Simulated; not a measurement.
An input:

```yaml
crystal:
  lattice:
    - [-1.9742443946, 1.9805260622, 1.599465475]
    - [1.9805260622, -1.9742443946, 1.599465475]
    - [1.9682539183, 1.9682539183, -1.5918510384]
  atoms:
    - { symbol: Pa, position: [0.0, 0.0, 0.0] }
hamiltonian:
  xc: r2scan
  pseudopotentials:
    kind: paw_fr
    paw:
      Pa: "pseudopotentials/Pa.paw"
basis:
  ecutwfc: 500
  fft_grid_basis: typed
kpoints:
  mp_grid: { grid: [13, 13, 11], shift: [0, 0, 0] }
magnetization:
  noncollinear: true
  spin_orbit: true
scf:
  occupations: { method: fermi_dirac, width: 0.1 }
```

Terminal output

```
band count auto-derived: 32, from the close of a first SCF at 22 (N_el = 13.0; filled up to band 13; 22 by the electrons, moments and atoms)
Engine: dft, x86_64-unknown-linux-gnu
Pseudopotentials: kind: paw_fr
Pseudopotential: Pa, paw_fr, valence charge 13, recommended cutoff 500 eV (meta_gga) 
Functional definition: r2SCAN
  parameter k0 = 0.174
  parameter k1 = 0.065
  parameter a1 = 4.9479
  exchange = r2scan_x(k0 = k0, k1 = k1, a1 = a1)
  correlation = r2scan_c
non-collinear run that drives no moment, with spin-orbit: no starting moment large enough to seed its density (crystal.atoms[].spin), no starting occupations that ask for one, no magnetisation constraint and no magnetic field, so the semilocal B_xc is pinned to zero
this run first makes a single point of its starting geometry on two collinear spin channels, or without spin where it has no moments, for its own SCFs to start from. `scf.lower_state_search: off` leaves that single point out
Crystal: 1 atoms, lattice volume = 24.940 Å³
Basis set: ecut = 500 eV, 637 PW (Γ), exchange–correlation on 96×96×96 points (64 copies of the dense FFT grid, shifted against one another)
Bands: 16, of which v1, the nominal top of the filled ones, is band 7 counted from 1 (6 counted from 0)
Symmetry: 4 space group operations
Space group: C2/m (ITA 12), of the structure as read, at distance tolerance 2.9e-5 Å
k-points: 504 of 1859
Non-local potential: Pa, projectors of the file, l = 0: 3, l = 1: 2, l = 2: 2, l = 3: 3
PAW form: soft (Blöchl's): semilocal exchange-correlation on the pseudo side does not see the compensation charge
PAW frozen core: Pa, regenerated for the run's functional (the file was generated under x = pbe(κ = 0.804, μ = 0.2195149727645171), c = pbe(β = 0.06672455060314922))
PAW one-centre angular grid: Pa, 2702 points (default); XC on 160 Gauss nodes
Initial density: superposition of atomic densities (chi_scale 0.1, normalization cell)
Initial wavefunctions: pseudopotential atomic-orbital guess
Functional: x = r2scan, c = r2scan; τ floored in thin density (d = 2e-4 eV/Å³)
SCF iter   1: F=—  HF=-13658.179819 eV  |F-HF|=—  |Δ(HF+E_count)|=         —  Δρ=6.31e-2  dr2=1.20e0  dr2_τ=1.44e-2  ethr=3.10e-3  ⟨swp⟩=5.9  Hψ=42057  notcnv=0  defer=1
SCF iter   2: F=—  HF=-13657.768399 eV  |F-HF|=—  |Δ(HF+E_count)|=   4.11e-1  Δρ=3.62e-2  dr2=3.97e-1  dr2_τ=9.54e-3  ethr=3.10e-3  ⟨swp⟩=3.0  Hψ=18307  notcnv=0  defer=464
SCF iter   3: F=—  HF=-13657.595416 eV  |F-HF|=—  |Δ(HF+E_count)|=   1.73e-1  Δρ=2.48e-3  dr2=8.46e-4  dr2_τ=7.29e-5  ethr=3.05e-3  ⟨swp⟩=2.5  Hψ=15178  notcnv=0  defer=464
SCF iter   4: F=—  HF=-13657.605276 eV  |F-HF|=—  |Δ(HF+E_count)|=         —  Δρ=6.93e-3  dr2=4.49e-3  dr2_τ=8.08e-4  ethr=6.51e-6  ⟨swp⟩=2.3  Hψ=17815  notcnv=0  defer=278
...
SCF iter   1: F=—  HF=-13627.167914 eV  |F-HF|=—  |Δ(HF+E_count)|=         —  Δρ=1.68e-2  dr2=4.27e-2  dr2_τ=3.93e-5  dr2_m=0.00e0 (ungated)  ethr=3.33e-4  |M|=0.00e0 ∫|m|=0.00e0 μB  |m|>n=0.0e0 m-floor=0.0e0 τ_xc=0.0e0  β_m=0.30  ⟨swp⟩=1.5  Hψ=52437  notcnv=0
SCF iter   2: F=—  HF=-13627.166784 eV  |F-HF|=—  |Δ(HF+E_count)|=   1.13e-3  Δρ=8.85e-3  dr2=9.03e-3  dr2_τ=3.96e-4  dr2_m=0.00e0 (ungated)  ethr=3.29e-4  |M|=0.00e0 ∫|m|=0.00e0 μB  |m|>n=0.0e0 m-floor=0.0e0 τ_xc=0.0e0  β_m=0.44  ⟨swp⟩=2.0  Hψ=12103  notcnv=0
SCF iter   3: F=—  HF=-13627.168999 eV  |F-HF|=—  |Δ(HF+E_count)|=   2.22e-3  Δρ=3.90e-3  dr2=2.08e-3  dr2_τ=1.69e-5  dr2_m=0.00e0 (ungated)  ethr=6.94e-5  |M|=0.00e0 ∫|m|=0.00e0 μB  |m|>n=0.0e0 m-floor=0.0e0 τ_xc=0.0e0  β_m=0.49  ⟨swp⟩=1.0  Hψ=8064  notcnv=0
SCF iter   4: F=—  HF=-13627.169397 eV  |F-HF|=—  |Δ(HF+E_count)|=   3.98e-4  Δρ=1.86e-4  dr2=6.95e-6  dr2_τ=7.73e-8  dr2_m=0.00e0 (ungated)  ethr=1.60e-5  |M|=0.00e0 ∫|m|=0.00e0 μB  |m|>n=0.0e0 m-floor=0.0e0 τ_xc=0.0e0  β_m=0.60  ⟨swp⟩=2.0  Hψ=11344  notcnv=0
SCF iter   5: F=—  HF=-13627.169401 eV  |F-HF|=—  |Δ(HF+E_count)|=   3.74e-6  Δρ=5.77e-5  dr2=6.68e-7  dr2_τ=3.67e-9  dr2_m=0.00e0 (ungated)  ethr=5.35e-8  |M|=0.00e0 ∫|m|=0.00e0 μB  |m|>n=0.0e0 m-floor=0.0e0 τ_xc=0.0e0  β_m=0.73  ⟨swp⟩=2.9  Hψ=12448  notcnv=0
SCF iter   6: F=-13627.169402 eV  HF=-13627.169402 eV  |F-HF|=5.33e-9  |Δ(HF+E_count)|=   5.38e-7  Δρ=8.54e-6  dr2=1.89e-8  dr2_τ=2.43e-10  dr2_m=0.00e0 (ungated)  ethr=7.69e-10  |M|=0.00e0 ∫|m|=0.00e0 μB  |m|>n=0.0e0 m-floor=0.0e0 τ_xc=0.0e0  ⟨swp⟩=4.9  Hψ=29477  notcnv=0
SCF 2 converged in 6 iterations: F = -13627.169402 eV  dr2 = 1.89e-8
SCF converged after 6 iterations
Magnetization: |M| = 0.0000 μB,  M = (+0.0000, +0.0000, +0.0000) μB
Absolute magnetization: 0.0000 μB (∫|m|)
  site 0: m = (+0.0000, +0.0000, +0.0000) μB, |m| = 0.0000 μB  (R = 1.32 Å)
Free energy (F): -13627.169402 eV
Harris-Foulkes:  -13627.169402 eV  (|F-HF|=5.33e-9)
Internal energy: -13627.101561 eV  (E = F + TS)
E sigma→0 (E₀):  -13627.135481 eV
Entropy (-TS):   -0.067840 eV (-67.840 meV/atom)
Fermi energy:    20.219789 eV
--- Per-component energies (eV) ---
  E_band       = 51.377467
  E_kinetic    = 251.355910
  E_local      = -283.128754  (includes V_loc(G=0)·N_el)
  E_nonlocal   = 183.851881
  E_hartree    = 91.947603
  E_xc         = -221.219035
  E_vxc        = -196.743248  (∫ρ·V_xc dr)
  E_paw        = -12449.489245  (= ΣΔE_a)
  E_vpaw       = -98.420507  (= ΣTr[D̂ρ^β])
  E_aug_tail   = 0.000001  (compensation charges beyond the density's cutoff)
  E_vtau       = 10.569144  (kinetic-family band-sum trace: ∫τ·v_τ [+ j·A + Jᵃ·Aᵃ] dr)
  E_ewald      = -1200.635639
  E_core_change = 0.215717  (= ΣΔE_core)
  E_smearing   = -0.067840  (= −TS)
  E_closure    = -0.000000  (closes the sum)
  Σ components = -13627.169402   (vs F -13627.169402, Δ=0.00e0)
--- Band table (eV; the first three rows and the last of 504) ---
  k-point 0: bands = ["-22.8575", "-22.8575", "-3.8878", "-3.8878", "5.1489", "5.1489", "5.6018", "5.6018", "15.3975", "15.3975", "19.7773", "19.7773", "19.8235", "19.8235", "19.8750", "19.8750", "21.0297", "21.0297", "22.1936", "22.1936", "22.5516", "22.5516", "22.7066", "22.7066", "23.5287", "23.5287", "23.5811", "23.5811", "23.7809", "23.7809", "23.9553", "23.9553"]
  k-point 1: bands = ["-22.8225", "-22.8225", "-3.9683", "-3.9683", "4.8493", "4.8493", "5.4962", "5.4962", "15.8852", "15.8852", "19.4872", "19.4872", "19.7953", "19.7953", "20.3134", "20.3134", "21.0554", "21.0554", "22.2013", "22.2013", "22.3619", "22.3619", "22.7410", "22.7410", "23.1069", "23.1069", "23.5553", "23.5553", "23.7988", "23.7988", "24.8565", "24.8565"]
  k-point 2: bands = ["-22.7268", "-22.7268", "-4.1936", "-4.1936", "4.0556", "4.0556", "5.3758", "5.3758", "16.7816", "16.7816", "19.4988", "19.4988", "19.7536", "19.7536", "20.8462", "20.8462", "21.1497", "21.1497", "22.0551", "22.0551", "22.3513", "22.3513", "22.6528", "22.6528", "23.1009", "23.1009", "23.5304", "23.5304", "23.6114", "23.6114", "26.4115", "26.4115"]
  k-point 503: bands = ["-22.0158", "-22.0158", "-5.4243", "-5.4243", "1.6844", "1.6844", "3.1438", "3.1438", "15.9536", "15.9536", "16.6487", "16.6487", "20.9890", "20.9890", "21.3860", "21.3860", "21.4693", "21.4693", "21.8930", "21.8930", "22.6392", "22.6392", "22.9430", "22.9430", "23.0392", "23.0392", "29.6248", "29.6248", "30.1950", "30.1950", "30.8047", "30.8047"]
```

Time and hardware: the run behind this took 47 s of wall time on 4 threads (processor not recorded). The program was a development build.
